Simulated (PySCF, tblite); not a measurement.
Isomers of C3H5O (doublet state), one GFN2-xTB conformer each. Single-point energies are computed at B3LYP/pcH-1 (PySCF, gas phase, no added dispersion term), electronic only. GFN2-xTB treats the open shell by occupation alone, and not every SCF solution was tested for stability.

Question: Rank them by B3LYP/pcH-1 energy, lowest first (kJ/mol).
A. `[CH3:1][CH:2][CH:3]=[O:4]` (doublet state) with C1–C2–C3–O4 180°
B. `[OH:1][C:2]1[CH2:3][CH2:4]1` (doublet state) with H–O1–C2–C3 -132°

Answer: A (0.0), B (149.4).

As drawn, the higher has a three-membered ring and an O–H bond, which the lower lacks. GFN2-xTB itself gives, in the same order: 0.0, 91.2. Both levels put the same isomer lowest.

What happens when harmonic zero-point energies from GFN2-xTB frequencies are added?

| SMILES | ZPE (kJ/mol) | electronic (kJ/mol) | with ZPE (kJ/mol) |
| --- | --- | --- | --- |
| C[CH]C=O | 181.0 | 0.0 | 0.0 |
| O[C]1CC1 | 185.9 | 149.4 | 154.3 |

The zero-point energies span 4.9 kJ/mol. The order is unchanged.

Wall-clock times with 9 atoms in the input: PySCF (2 runs), 13 to 24 s each. They ran on one thread of Arm Neoverse N1 or Arm Neoverse V1. Each time covers all that its run computed. The hosts were shared with other jobs, which can slow a run.
